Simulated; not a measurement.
## Worked example: the interaction energy

The pair of HF (SMILES F, atoms 1–2) and C2H3N (SMILES CC#N, atoms 3–8), both closed shells, in one local arrangement (a lower one may exist), relaxed at PBE0-D4/def2-TZVP:

```xyz
8
angstrom
F -2.0712 -0.9499 -2.9379
H -1.5487 -0.7102 -2.1955
C 0.8752 0.4013 1.2407
C 0.0686 0.0316 0.0985
N -0.5702 -0.2613 -0.8064
H 0.4441 1.2746 1.7322
H 0.9127 -0.4253 1.9515
H 1.8895 0.6392 0.9172
```

Both fragments are computed in the basis of the whole pair.

Program: an electronic-structure code. Basis: def2-TZVPPD and def2-QZVPPD. Cores are frozen in the correlated methods.

Energies in eV:

| quantity | pair | first fragment | second fragment |
| --- | --- | --- | --- |
| Hartree–Fock, triple zeta (X = 3) | -6314.56900 | -2722.90392 | -3591.33397 |
| Hartree–Fock, quadruple zeta (X = 4) | -6314.82347 | -2723.01225 | -3591.48046 |
| MP2 correlation, X = 3 | -21.53114 | -7.47093 | -13.99763 |
| MP2 correlation, X = 4 | -23.05534 | -8.12469 | -14.85765 |
| CCSD(T) correlation, X = 3 | -22.83666 | -7.70980 | -15.07481 |

Q: Work out the interaction energy at the basis limit: extrapolate Hartree–Fock as E(X) = E∞ + A exp(−7.88 √X) and the MP2 correlation as E(X) = E∞ + B X^−2.97 (the exponents that Neese and Valeev fitted for def2-TZVPP and QZVPP, reused here for the diffuse sets), then add CCSD(T) − MP2 in triple zeta.

A: Each step is linear, so take the differences first (pair − first fragment − second fragment): Hartree–Fock -0.33111 (X = 3) and -0.33076 (X = 4); MP2 correlation -0.06258 and -0.07300; CCSD(T) correlation -0.05205.
Two points give E∞ = E(4) + w [E(4) − E(3)], with w = 1/(exp(7.88 (2 − √3)) − 1) = 0.1377 for Hartree–Fock and w = 1/((4/3)^2.97 − 1) = 0.7407 for the correlation.
Hartree–Fock: -0.33076 + 0.1377 × 0.00035 = -0.3307 eV.
MP2 correlation: -0.07300 + 0.7407 × (-0.01042) = -0.0807 eV.
CCSD(T) − MP2: -0.05205 − (-0.06258) = 0.0105 eV.
Sum: -0.3307 + (-0.0807) + 0.0105 = -0.4009 eV, or -9.24 kcal/mol. Plain CCSD(T) in triple zeta gives -0.3832 eV, so the larger basis shifts the result by -0.0177 eV.

T1 diagnostic: at most 0.013.

For scale, one of the runs: CCSD(T)/def2-TZVPPD, 219 basis functions, launched by `dft run in.yaml --threads 4 --pin off --events-out ev --progress --plain --max-ram 9574MiB`. The run took 63 s on 4 CPU threads of an Arm Neoverse V1 (shared host), with 3.6 GiB of host memory at its peak.
